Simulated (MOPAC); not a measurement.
MOPAC input (AM1):

```
AM1 PRECISE GNORM=0.05 LET XYZ CHARGE=-1 GEO-OK AUX(PRECISION=9) THREADS=1
C2H3S

C    -0.11297246 1   -0.82618696 1   -0.93497238 1
S    -0.00494597 1   -0.01071399 1    0.86956393 1
C    -0.02158301 1    0.64831402 1   -0.84621075 1
H     0.92219812 1   -1.19358984 1   -1.06328472 1
H     0.88672315 1    1.20370038 1   -1.10909744 1
H    -0.92245285 1    1.22855104 1   -1.05354184 1
```

**Question.** What heat of formation does the run end on?

**Answer.** 56.55 kcal/mol.
